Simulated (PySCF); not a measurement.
Work out the structure from these simulated measurements.

Elements present: C, F and H. Monoisotopic mass: 94.0594 u.

| Property | Result |
| --- | --- |
| Dipole | 2.17 D [PBE0/pcSseg-1] |
| 1H NMR | chemical shifts (computed TMS as zero) by class: 6.05 (1 H), 1.80 (1 H), 1.08 (6 H) ppm [GIAO PBE0/pcSseg-1] |
| 13C NMR | chemical shifts (computed TMS as zero) by class: 124.8 (1 C), 37.5 (1 C), 16.2 (2 C) ppm [GIAO PBE0/pcSseg-1] |
| Rotational structure | rotational constants A, B, C: 4.756, 2.758, 2.391 GHz [GFN2-xTB] |
| NMR, other nuclei | isotropic shieldings of nuclei other than C and H, by class: 321 (2 F) ppm [GIAO PBE0/pcSseg-1] |

Gas-phase values; electronic properties from PySCF, density fitting. Levels stand in brackets. Geometry: GFN2-xTB, one conformer, isolated molecule. NMR classes are plain means over equivalent atoms (diastereotopic ones count apart unless rotation or inversion swaps them), as if these changed places fast.

Problem. Which formula fits the mass and the elements?

Solution. C4H8F2 (calculated 94.0594). No other formula that holds each of these elements comes within 0.0003 u with a fitting electron parity and a possible valence count.

Problem. Propose a structure and show how it fits.

Solution. Numbering: `[CH3:1][CH:2]([CH3:3])[CH:4]([F:5])[F:6]`. Its formula, C4H8F2, gives 0 degrees of unsaturation, so no ring and no π bond. 4 carbons fall into 3 classes; from least to most shielded: CHF2 carbon [C4] (124.8 ppm), sp3 CH carbon [C2] (37.5 ppm), methyl carbon [C1/C3] (16.2 ppm, 2 C, up to 4.6 ppm apart in this geometry). Hydrogen classes from least to most shielded: 1 H on a CHF2 carbon, C4 (6.05 ppm), 1 H on an sp3 CH carbon, C2 (1.80 ppm), 6 H on 2 methyl carbons, C1/C3 (1.08 ppm, a mean of values up to 0.7 ppm apart in this geometry). The other shieldings belong to: 321 ppm, fluorine of a CF2 group [F5/F6]. The optimised geometry has point group C1 and is an asymmetric top. Structure: `CC(C)C(F)F` ((CH3)2CHCHF2). Computed isomers that give other values at the same levels: `CCCC(F)F` (rotational constant A: 7.933 GHz; this holds for the one conformer computed); `CCC(C)(F)F` (smallest rotational constant: 2.603 GHz; this holds for the one conformer computed); `C[C@@H](F)[C@@H](C)F` (13C chemical shifts (computed TMS as zero) by class: 97.2 (2 C), 19.3 (2 C) ppm). The assignments are read from this structure; whether some other isomer fits the data as well wasn't checked.

The values belong to the conformer `[CH3:1][CH:2]([CH3:3])[CH:4]([F:5])[F:6]`: C1–C2–C4–F5 -56°.

Timing: 4 timed runs behind this (inputs of 14 atoms) took 13 to 47 s of wall time each, on one thread (processor not recorded).
